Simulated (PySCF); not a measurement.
# C4H8FN: a tour of settings, part 2 of 2

PySCF 2.14.0. Atoms count from 0. Earlier steps stand in the parts before.

## Step 4: Nuclear shieldings: PBE/6-31G

Job settings and geometry (Å):

```
{"job": {"kind": "nmr", "xc": "PBE", "basis": "6-31G", "pop": true, "scf": {"guess": "vsap"}}, "charge": 0, "multiplicity": 1}
N      1.351072    -0.917750     1.427253
C      0.423734    -1.073297     0.321721
C      0.227868     0.185031    -0.509200
C     -0.718201     1.249179    -0.014638
C     -1.067640     0.433411    -1.215785
F     -2.064118    -0.490316    -1.092752
H      1.030337    -0.186364     2.053395
H      2.267572    -0.647235     1.085790
H      0.799685    -1.877175    -0.318093
H     -0.537672    -1.390871     0.732903
H      1.123096     0.519434    -1.022818
H     -1.266605     1.036032     0.890849
H     -0.475992     2.291340    -0.153198
H     -1.093813     0.868109    -2.207593
```

Method: GIAO PBE/6-31G NMR shielding, non-relativistic, gas phase.

The log of the run:

```text
final grid: 110408 points
cycle   1  E = -308.4801722206  dE =  1.611e+00  |g| = 3.093e+00  |ddm| = 8.849e+00
cycle   2  E = -292.1883890544  dE =  1.629e+01  |g| = 7.037e+00  |ddm| = 1.226e+01
cycle   3  E = -307.1832832706  dE = -1.499e+01  |g| = 3.470e+00  |ddm| = 9.132e+00
cycle   4  E = -311.0100975212  dE = -3.827e+00  |g| = 1.211e+00  |ddm| = 4.598e+00
cycle   5  E = -311.1733974552  dE = -1.633e-01  |g| = 8.463e-01  |ddm| = 2.174e+00
cycle   6  E = -311.3227669196  dE = -1.494e-01  |g| = 8.705e-02  |ddm| = 1.045e+00
cycle   7  E = -311.3240007611  dE = -1.234e-03  |g| = 4.573e-02  |ddm| = 1.166e-01
cycle   8  E = -311.3244007544  dE = -4.000e-04  |g| = 2.007e-02  |ddm| = 4.872e-02
cycle   9  E = -311.3244866781  dE = -8.592e-05  |g| = 7.138e-03  |ddm| = 3.347e-02
cycle  10  E = -311.3244980835  dE = -1.141e-05  |g| = 3.758e-03  |ddm| = 1.243e-02
cycle  11  E = -311.3245010358  dE = -2.952e-06  |g| = 6.816e-04  |ddm| = 3.935e-03
cycle  12  E = -311.3245011529  dE = -1.170e-07  |g| = 1.176e-04  |ddm| = 1.224e-03
cycle  13  E = -311.3245011553  dE = -2.424e-09  |g| = 6.772e-05  |ddm| = 1.791e-04
cycle  14  E = -311.3245011561  dE = -8.547e-10  |g| = 3.757e-05  |ddm| = 1.479e-04
cycle  15  E = -311.3245011565  dE = -4.043e-10  |g| = 1.606e-06  |ddm| = 6.564e-05
converged SCF energy = -311.3245011565

GIAO shielding tensors (ppm)
atom      isotropic    diamagn.    paramagn.     s11        s22        s33       span
  0 N      229.905     320.624     -90.719    206.469    237.939    245.307     38.838
  1 C      152.827     240.129     -87.302    130.828    160.390    167.263     36.435
  2 C      169.938     247.726     -77.788    135.671    166.983    207.158     71.487
  3 C      183.213     253.672     -70.459    156.979    176.736    215.924     58.944
  4 C      124.646     248.700    -124.054     74.871    101.076    197.991    123.120
  5 F      414.833     470.211     -55.378    377.822    404.028    462.649     84.828
  6 H       32.367      31.541       0.826     25.527     31.290     40.284     14.757
  7 H       32.858      31.683       1.175     26.451     30.590     41.532     15.082
  8 H       29.387      29.077       0.309     23.558     29.472     35.131     11.573
  9 H       30.059      29.291       0.768     23.597     31.952     34.628     11.031
 10 H       32.081      31.284       0.797     26.939     29.874     39.429     12.489
 11 H       32.296      31.146       1.150     27.893     30.286     38.708     10.815
 12 H       32.111      30.817       1.294     27.101     28.178     41.054     13.953
 13 H       28.242      30.056      -1.813     22.920     27.983     33.823     10.904
```

Wall time 9.4 s (1 thread of Arm Neoverse V2, shared host).

In short: δ C4 72.5, C1 44.3, C2 27.2, C3 14.0, H13 4.69, H8 3.55 ppm.

## Step 5: NMR shieldings: PBE0/Sadlej pVTZ

The job, as its differences from that of step 4:

```diff
@@ -1,2 +1,2 @@
-{"job": {"kind": "nmr", "xc": "PBE", "basis": "6-31G", "pop": true, "scf": {"guess": "vsap"}}, "charge": 0, "multiplicity": 1}
+{"job": {"kind": "nmr", "xc": "PBE0", "basis": "Sadlej pVTZ", "pop": false}, "charge": 0, "multiplicity": 1}
 N      1.351072    -0.917750     1.427253
```

With the program's defaults for keys left out, this is: GIAO PBE0/Sadlej pVTZ NMR shielding, non-relativistic, gas phase.

The log of the run:

```text
coarse grid: 11456 points
cycle   1  E = -311.4559233273  dE =  7.988e-01  |g| = 5.294e-01  |ddm| = 2.471e+01
cycle   2  E = -311.4200797785  dE =  3.584e-02  |g| = 7.101e-01  |ddm| = 3.334e+00
cycle   3  E = -311.5143987351  dE = -9.432e-02  |g| = 6.413e-02  |ddm| = 1.653e+00
cycle   4  E = -311.5150787292  dE = -6.800e-04  |g| = 3.081e-02  |ddm| = 5.361e-01
cycle   5  E = -311.5152919747  dE = -2.132e-04  |g| = 6.423e-03  |ddm| = 1.842e-01
cycle   6  E = -311.5153009204  dE = -8.946e-06  |g| = 1.762e-03  |ddm| = 3.187e-02
final grid: 110408 points
cycle   7  E = -311.5240671976  dE = -3.733e-05  |g| = 8.712e-03  |ddm| = 5.226e-01
cycle   8  E = -311.5240546711  dE =  1.253e-05  |g| = 1.177e-02  |ddm| = 1.335e-01
cycle   9  E = -311.5240850132  dE = -3.034e-05  |g| = 8.463e-04  |ddm| = 5.005e-02
cycle  10  E = -311.5240851429  dE = -1.297e-07  |g| = 2.484e-04  |ddm| = 5.391e-03
cycle  11  E = -311.5240851536  dE = -1.071e-08  |g| = 5.348e-05  |ddm| = 9.318e-04
cycle  12  E = -311.5240851541  dE = -4.984e-10  |g| = 2.631e-05  |ddm| = 3.930e-04
converged SCF energy = -311.5240851541

GIAO shielding tensors (ppm)
atom      isotropic    diamagn.    paramagn.     s11        s22        s33       span
  0 N      236.640     256.710     -20.069    215.578    240.927    253.415     37.837
  1 C      150.326     230.121     -79.794    131.028    153.056    166.894     35.866
  2 C      171.836     178.752      -6.916    131.647    166.718    217.142     85.496
  3 C      185.099     239.637     -54.537    155.865    171.236    228.196     72.331
  4 C      122.580     267.439    -144.859     63.841     95.493    208.407    144.566
  5 F      429.515     447.727     -18.212    385.674    418.255    484.615     98.941
  6 H       31.121      26.739       4.382     24.636     29.827     38.899     14.263
  7 H       31.318      30.838       0.481     25.354     28.912     39.689     14.335
  8 H       28.575      22.464       6.111     22.559     29.254     33.911     11.352
  9 H       29.492      33.012      -3.520     23.213     31.632     33.631     10.418
 10 H       30.815      39.092      -8.277     25.654     28.339     38.451     12.798
 11 H       31.544      41.868     -10.324     27.510     28.868     38.255     10.745
 12 H       31.341      32.095      -0.754     26.200     26.640     41.183     14.983
 13 H       26.887      31.562      -4.675     21.982     26.378     32.301     10.319
```

Wall time 22 s (1 thread of Arm Neoverse V2, shared host); peak memory 0.79 GiB.

In short: δ C4 74.8, C1 47.0, C2 25.5, C3 12.3, H13 5.20, H8 3.51 ppm.

## Step 6: Ultraviolet spectrum: B3LYP/def2-SVPD

The job, as its differences from that of step 5:

```diff
@@ -1,2 +1,2 @@
-{"job": {"kind": "nmr", "xc": "PBE0", "basis": "Sadlej pVTZ", "pop": false}, "charge": 0, "multiplicity": 1}
+{"job": {"kind": "uv", "xc": "B3LYP", "basis": "def2-SVPD", "nstates": 25, "ntriplets": 5, "tda": false, "max_iter": 3, "scf": {"max_cycle": 91}}, "charge": 0, "multiplicity": 1}
 N      1.351072    -0.917750     1.427253
```

With the program's defaults for keys left out, this is: TDDFT B3LYP/def2-SVPD, vertical, gas phase, core orbitals frozen in the response.

The log of the run:

```text
final grid: 110408 points
cycle   1  E = -311.5209315566  dE =  6.980e-01  |g| = 5.474e-01  |ddm| = 5.812e+00
cycle   2  E = -311.4677807355  dE =  5.315e-02  |g| = 7.804e-01  |ddm| = 3.721e+00
cycle   3  E = -311.5837205488  dE = -1.159e-01  |g| = 7.282e-02  |ddm| = 2.351e+00
cycle   4  E = -311.5846251393  dE = -9.046e-04  |g| = 3.181e-02  |ddm| = 1.414e-01
cycle   5  E = -311.5848501968  dE = -2.251e-04  |g| = 6.842e-03  |ddm| = 5.313e-02
cycle   6  E = -311.5848598408  dE = -9.644e-06  |g| = 2.309e-03  |ddm| = 1.832e-02
cycle   7  E = -311.5848609352  dE = -1.094e-06  |g| = 4.703e-04  |ddm| = 6.036e-03
cycle   8  E = -311.5848609835  dE = -4.831e-08  |g| = 8.608e-05  |ddm| = 1.396e-03
cycle   9  E = -311.5848609848  dE = -1.244e-09  |g| = 4.419e-05  |ddm| = 3.255e-04
cycle  10  E = -311.5848609852  dE = -4.313e-10  |g| = 6.313e-06  |ddm| = 1.065e-04
converged SCF energy = -311.5848609852

Static polarisability (au): isotropic 56.750, principal 51.108 55.218 63.924

Singlet excitations
state   eV       nm        f      main configurations
  1   6.0207    205.9   0.01800   H->L 0.90
  2   6.5718    188.7   0.02423   H->L+1 0.90
  3   6.9596    178.1   0.01495   H->L+2 0.93
  4   7.1273    174.0   0.00744   H->L+3 0.96
  5   7.5390    164.5   0.00551   H-1->L 0.89
  6   7.6675    161.7   0.00229   H-2->L 0.57, H->L+4 0.37
  7   7.6820    161.4   0.02046   H->L+4 0.55, H-2->L 0.36
  8   7.8993    157.0   0.00121   H-1->L+1 0.57, H->L+5 0.28
  9   8.0343    154.3   0.01615   H->L+6 0.44, H-1->L+1 0.25, H->L+5 0.16
 10   8.0705    153.6   0.00370   H->L+6 0.40, H->L+5 0.27, H-2->L+1 0.20
 11   8.1211    152.7   0.01070   H-2->L+1 0.67, H->L+5 0.22
 12   8.3728    148.1   0.02001   H-1->L+2 0.88
 13   8.4870    146.1   0.00192   H-1->L+3 0.41, H->L+7 0.35, H-2->L+2 0.17
 14   8.4925    146.0   0.01345   H-2->L+2 0.76, H->L+7 0.12
 15   8.5200    145.5   0.00317   H-1->L+3 0.45, H->L+7 0.45
 16   8.6838    142.8   0.01162   H-2->L+3 0.91
 17   8.8509    140.1   0.02902   H->L+8 0.76, H->L+9 0.08
 18   8.9196    139.0   0.00190   H-1->L+4 0.84
 19   9.0612    136.8   0.00110   H-2->L+4 0.64, H->L+9 0.25
 20   9.1533    135.5   0.06698   H->L+9 0.58, H-2->L+4 0.26
 21   9.3498    132.6   0.00344   H->L+10 0.87
 22   9.4109    131.7   0.00998   H-1->L+5 0.92
 23   9.5519    129.8   0.02374   H-3->L 0.55, H-2->L+5 0.32, H-1->L+6 0.09
 24   9.5942    129.2   0.00545   H-3->L 0.38, H-2->L+5 0.31, H-1->L+6 0.26
 25   9.6165    128.9   0.01062   H-1->L+6 0.55, H-2->L+5 0.30

Triplet excitations (Tamm-Dancoff, eV): 5.7802 6.4351 6.8663 7.0567 7.3679
```

Run time: 25 s. Hardware: 1 thread of Arm Neoverse V2, shared host; peak memory 0.73 GiB.

**What went wrong.** The SCF converged, but the response equations did not within 3 iterations. Cure: allow more iterations. Numbers from the part that failed are no properties of the molecule.

## Step 7: Side by side: NMR shifts

Shifts (ppm) of some atoms, chosen among heavy atoms and hydrogens apart, with basis size and wall time:

| run | C4 | C1 | C2 | H13 | H10 | N0 | F5 | functions | time |
| --- | --- | --- | --- | --- | --- | --- | --- | --- | --- |
| HF/def2-SVP | 62.9 | 38.9 | 19.8 | 4.13 | 0.45 | 24.2 | -192.6 | 124 | 4.2 s |
| PBE/6-31G | 72.5 | 44.3 | 27.2 | 4.69 | 0.86 | 30.3 | -280.0 | 70 | 9.4 s |
| PBE0/Sadlej pVTZ | 74.8 | 47.0 | 25.5 | 5.20 | 1.27 | 35.9 | -254.3 | 216 | 22 s |

## Step 8: Results

What follows sums up all 2 parts.

```
                                                            quantity                                            value
                                13C shifts against TMS (HF/def2-SVP)                        62.9, 38.9, 19.8, 7.6 ppm
1H shifts against TMS (HF/def2-SVP, means over atoms taken as alike)     4.13, 2.95, 2.20, 0.51, 0.46, 0.45, 0.40 ppm
                                15N shifts against NH3 (HF/def2-SVP)                                         24.2 ppm
                              19F shifts against CFCl3 (HF/def2-SVP)                                       -192.6 ppm
                                            range of the shift of F5                             -280.0 to -192.6 ppm
                                       property runs in this session  5, of which 1 failed and 1 gave unsound results
```

**Reading.** Single values in the summary come from the first sound run of each kind (HF/def2-SVP), which need not be the best level. At HF/def2-SVP: The widest tensor belongs to C4: span 127 ppm, with a paramagnetic part of -105 ppm. In ppm, F5 moves most: its shift spreads over 87.4 ppm, from -280.0 (PBE/6-31G) to -192.6 (HF/def2-SVP).
